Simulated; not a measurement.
Input (r2SCAN/def2-TZVP):

Input:
```yaml
crystal:
  periodic: [false, false, false]
  atoms:
    - {symbol: C, position_ang: [1.17178753, -0.40786818, 0.00814112]}
    - {symbol: C, position_ang: [0.00377973, 0.55379578, -0.00922938]}
    - {symbol: O, position_ang: [-1.19926796, -0.21360277, 0.00218953]}
    - {symbol: H, position_ang: [-1.95146033, 0.38657997, -0.00867812]}
    - {symbol: H, position_ang: [0.04636729, 1.21437980, 0.86589957]}
    - {symbol: H, position_ang: [0.04839412, 1.18483951, -0.90579449]}
    - {symbol: H, position_ang: [2.11638052, 0.13933088, 0.00009803]}
    - {symbol: H, position_ang: [1.13951779, -1.03119502, 0.90289190]}
    - {symbol: H, position_ang: [1.14154074, -1.06067865, -0.86540354]}
basis:
  gaussian:
    orbitals: def2-TZVP
hamiltonian:
  xc: {name: r2SCAN}
relax: {f_tol: 0.003, max_steps: 100}
```

End of the output:

```
mean field -4218.04780855 eV, -155.0103978687 hartree, gradient 1.4e-5 eV, S^2 0.000000; 0 other end points of the search recorded, 0 dependent functions left out
the calculation of the forces begins
reference -4218.04781857 eV, -155.0103982369 hartree; 13, 13 occupied and 116, 116 virtual orbitals, 775 factors
relax step   5: F+E_penalty+E_count = -4218.04780855 eV  Δ(F+E_penalty+E_count) = +2.168e-7 eV  max|allowed force component| = 6.697e-3 eV/Å  Δτ_max = 0.0005 Å  (33 SCF iters, rejected (line search))
these checks for a lower state are left out or cut short: starts, cluster_reference, orbital_swaps, neighbouring_geometries, increment
integrals: 0.04 GiB planned
775 factors; their error is unknown
mean field: 0.38 GiB planned
mean field -4218.04780999 eV, -155.0103979216 hartree, gradient 1.4e-5 eV, S^2 0.000000; 0 other end points of the search recorded, 0 dependent functions left out
the calculation of the forces begins
reference -4218.04782001 eV, -155.0103982898 hartree; 13, 13 occupied and 116, 116 virtual orbitals, 775 factors
relax step   6: F+E_penalty+E_count = -4218.04780999 eV  Δ(F+E_penalty+E_count) = -1.223e-6 eV  max|allowed force component| = 4.846e-4 eV/Å  Δτ_max = 0.0002 Å  (33 SCF iters, accepted)
integrals: 0.04 GiB planned
775 factors; their error is unknown
mean field: 0.38 GiB planned
mean field evaluation 64: about -4218.0478 eV, gradient 1.2e-5 eV
mean field -4218.04780999 eV, -155.0103979216 hartree, gradient 1.4e-5 eV, S^2 0.000000; 1 other end points of the search recorded, 0 dependent functions left out
the calculation of the forces begins
reference -4218.04782001 eV, -155.0103982898 hartree; 13, 13 occupied and 116, 116 virtual orbitals, 775 factors
Total energy: -4218.04782001 eV, -155.0103982898 hartree
Atom 0 at     1.169571    -0.406261     0.008112 Å, force    -0.000171    -0.000176     0.000003 eV/Å
Atom 1 at     0.004204     0.553688    -0.009227 Å, force     0.000417     0.000485    -0.000008 eV/Å
Atom 2 at    -1.194250    -0.219915     0.002301 Å, force    -0.000318    -0.000218     0.000003 eV/Å
Atom 3 at    -1.942308     0.386564    -0.008667 Å, force    -0.000044     0.000307    -0.000005 eV/Å
Atom 4 at     0.045464     1.215767     0.867962 Å, force    -0.000094    -0.000319    -0.000055 eV/Å
Atom 5 at     0.047495     1.186157    -0.907904 Å, force    -0.000094    -0.000317     0.000065 eV/Å
Atom 6 at     2.115906     0.139168     0.000100 Å, force     0.000010     0.000121    -0.000002 eV/Å
Atom 7 at     1.134466    -1.030038     0.903640 Å, force     0.000147     0.000059    -0.000015 eV/Å
Atom 8 at     1.136491    -1.059548    -0.866201 Å, force     0.000147     0.000060     0.000013 eV/Å
Dipole moment:     0.006855     0.324781    -0.005407 e Å
```
